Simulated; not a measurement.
**Molecular dynamics of CH$_{6}$Si**

input.yaml

```yaml
crystal:
  periodic: [false, false, false]
  atoms:
    - { symbol: Si, position_ang: [0.257396, 0.022094, -0.51665] }
    - { symbol: C, position_ang: [1.011857, 0.007196, 1.717978] }
    - { symbol: H, position_ang: [0.016943, -0.127203, 2.146565] }
    - { symbol: H, position_ang: [1.666314, -0.842116, 1.938266] }
    - { symbol: H, position_ang: [1.454744, 0.96563, 2.00589] }
    - { symbol: H, position_ang: [1.586872, 0.109813, 0.234271] }
    - { symbol: H, position_ang: [-0.654993, 1.136058, -0.07924] }
    - { symbol: H, position_ang: [-0.436533, -1.27147, -0.184981] }
basis:
  gaussian: { orbitals: def2-TZVP }
hamiltonian:
  xc: revpbe
  dispersion: d4
md:
  timestep: 0.5
  n_steps: 200
  ensemble: nve
  temperature: 100.0
  initial_velocities: maxwell_boltzmann
  seed: 3283
```

Run as:

```bash
$ dft run input.yaml --threads 2 --pin off --max-ram 3072MiB --backend cpu --events-out ev --progress --plain --runs-dir out
```

It starts at the highest image of a converged band, a first-order saddle point between two minima.

Output, in part (step lines, the closing report, with atoms numbered from 0):

```
md step     0: t =     0.00 fs  T =   100.0 K  F+E_penalty+E_count = -9008.73143035 eV  E_kin = 0.077556 eV  conserved = -9008.65387435 eV  (28 SCF iters)
md step     1: t =     0.50 fs  T =    97.8 K  F+E_penalty+E_count = -9008.72966659 eV  E_kin = 0.075818 eV  conserved = -9008.65384874 eV  (32 SCF iters)
md step     2: t =     1.00 fs  T =    91.4 K  F+E_penalty+E_count = -9008.72467302 eV  E_kin = 0.070892 eV  conserved = -9008.65378093 eV  (32 SCF iters)
md step     3: t =     1.50 fs  T =    82.3 K  F+E_penalty+E_count = -9008.71751186 eV  E_kin = 0.063821 eV  conserved = -9008.65369106 eV  (32 SCF iters)
md step     4: t =     2.00 fs  T =    72.2 K  F+E_penalty+E_count = -9008.70959482 eV  E_kin = 0.055991 eV  conserved = -9008.65360423 eV  (32 SCF iters)
md step     5: t =     2.50 fs  T =    62.9 K  F+E_penalty+E_count = -9008.70228917 eV  E_kin = 0.048746 eV  conserved = -9008.65354274 eV  (32 SCF iters)
md step     6: t =     3.00 fs  T =    55.5 K  F+E_penalty+E_count = -9008.69656610 eV  E_kin = 0.043046 eV  conserved = -9008.65351975 eV  (32 SCF iters)
md step     7: t =     3.50 fs  T =    50.6 K  F+E_penalty+E_count = -9008.69279294 eV  E_kin = 0.039257 eV  conserved = -9008.65353592 eV  (32 SCF iters)
[... lines left out ...]
Total energy: -9009.09071829 eV, -331.0779773162 hartree
Atom 0 at     0.019935     0.031428    -0.984729 Å, force    -0.048513    -0.067798     0.110218 eV/Å
Atom 1 at     1.510262     0.035313     2.558258 Å, force     0.984824     0.255337    -0.155006 eV/Å
Atom 2 at     1.055613     0.325279     1.568597 Å, force     0.161443     0.082175     0.706829 eV/Å
Atom 3 at     0.990667    -0.896688     2.910507 Å, force     0.560139     0.707645    -0.092961 eV/Å
Atom 4 at     1.447365     0.888310     3.318528 Å, force    -0.184065    -1.027127    -0.967169 eV/Å
Atom 5 at     2.632511    -0.138685     2.338387 Å, force    -1.557616    -0.022035     0.420032 eV/Å
Atom 6 at    -1.249580     0.560632    -0.313964 Å, force    -0.068620     0.288176     0.048112 eV/Å
Atom 7 at    -0.565887    -1.363250    -0.732138 Å, force     0.152408    -0.216372    -0.070057 eV/Å
Dipole moment:     0.032101    -0.001404     0.074980 e Å
```

The steps, from the saved trajectory:

```csv
time (fs),T (K),potential energy less start (eV),conserved less start (meV/atom)
0,100,0.000,0.00
3,56,0.035,0.04
6,41,0.046,0.03
9,50,0.039,0.04
12,107,-0.005,0.04
15,244,-0.112,0.06
18,506,-0.316,-0.12
21,329,-0.175,0.25
24,738,-0.497,-0.28
27,477,-0.292,0.05
30,480,-0.294,0.10
33,862,-0.594,-0.37
36,530,-0.331,0.26
39,722,-0.483,-0.13
42,510,-0.317,0.13
45,878,-0.607,-0.49
48,561,-0.357,0.05
51,612,-0.397,-0.03
54,510,-0.317,0.10
57,787,-0.537,-0.49
60,650,-0.430,-0.35
63,474,-0.289,0.09
66,585,-0.377,-0.05
69,481,-0.295,0.02
72,683,-0.456,-0.47
75,370,-0.209,0.12
78,654,-0.431,-0.24
81,388,-0.221,0.33
84,559,-0.357,-0.19
87,375,-0.213,0.08
90,640,-0.422,-0.41
93,460,-0.280,-0.12
96,428,-0.254,0.02
99,458,-0.278,-0.02
```

The run went to its last step. The conserved energy stayed within 0.51 meV per atom of its start (net change -0.16 meV per atom), so the integration is sound. The kinetic energy rose, since the run started high on the potential surface and went downhill. It ends in pieces (CH4 + H2Si), so much of that is their flight and rotation, not heat. A run of 0.1 ps of so small a system gives no equilibrium averages. The orbitals stay closed-shell, which can raise the energy where a bond breaks towards radicals; this wasn't checked here.

Between its relaxed ends the band would form C2–H6 and break Si1–C2, Si1–H6. These pairs go: C2–H6 1.59 → 1.16 Å, Si1–C2 2.36 → 3.84 Å, Si1–H6 1.53 → 4.23 Å. In the last frame they stand as after the step (other bonds may differ from the relaxed reactants and products). It ends as CH4 + H2Si. Pairs count as bonded within 1.25 times the sum of covalent radii (0.12 Å more for H–H).

Last frame:

```xyz
8
Properties=species:S:1:pos:R:3
Si 0.020 0.031 -0.985
C 1.510 0.035 2.558
H 1.056 0.325 1.569
H 0.991 -0.897 2.910
H 1.447 0.888 3.318
H 2.632 -0.139 2.338
H -1.250 0.561 -0.314
H -0.566 -1.363 -0.732
```

The run took 3.4 min on 2 threads of Arm Neoverse V1, on a shared host, peak memory 0.14 GiB.
